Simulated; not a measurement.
Worked example: vertical ionisation energy of C6H10 (SMILES CC1CC=CC1)

C6H10 has 16 atoms, charge 0, and is taken as a singlet. SMILES: `CC1CC=CC1`. Geometry: relaxed at PBE0-D4/def2-TZVP. This is one conformer, not always the lowest.

```xyz
16

C    -0.3533   -0.6021    1.7976
C     0.2224    0.1367    0.6064
C     0.9036   -0.7666   -0.4382
C     0.6561   -0.0474   -1.7308
C    -0.2763    0.8897   -1.6002
C    -0.8065    0.9520   -0.1986
H     0.4200   -1.1585    2.3340
H    -1.1172   -1.3175    1.4780
H    -0.8187    0.0866    2.5077
H     0.9815    0.8422    0.9633
H     1.9650   -0.9232   -0.2244
H     0.4426   -1.7643   -0.4618
H     1.1534   -0.3045   -2.6591
H    -0.6517    1.5098   -2.4062
H    -1.8045    0.4942   -0.1470
H    -0.9164    1.9728    0.1793
```

Both states at this one shape; open shells run unrestricted unless said. 1 Eh = 27.2114 eV.

| level | program | singlet C6H10 (Eh) | doublet [C6H10]+ (Eh) | HOMO of the first (eV) |
| --- | --- | --- | --- | --- |
| HF/3-21G | unnamed code | -231.720222 | -231.429357 | -9.16 |
| PBE/6-31G* (spherical functions) | unnamed code | -234.300863 | -233.985030 | -5.40 |

**Question.** Work out the vertical ionisation energy at each level.

**Answer.** 
1. HF/3-21G: -231.429357 − (-231.720222) = 0.290865 Eh = 7.91 eV; −ε(HOMO) = 9.16 eV.
2. PBE/6-31G* (spherical functions): -233.985030 − (-234.300863) = 0.315833 Eh = 8.59 eV; −ε(HOMO) = 5.40 eV.

No measured value is set beside it here; the levels span 7.91 to 8.59 eV. In Hartree–Fock, −ε(HOMO) (Koopmans) exceeds the difference of totals by the orbital relaxation of the ion. In semi-local functionals −ε(HOMO) lies far under the ionisation energy, a result of self-interaction. Hartree–Fock favours the state with fewer electron pairs, since it lacks pair correlation.

Cost: 4 timed runs behind this (inputs of 16 atoms) took 1.5 to 20 s of wall time each, on one thread of Arm Neoverse V2. Launch command of the longest: `dft run in.yaml --threads 1 --pin off --max-ram 3480MiB --events-out events.jsonl --progress --plain --runs-dir runs`. The hosts were shared, and the program was a development build.
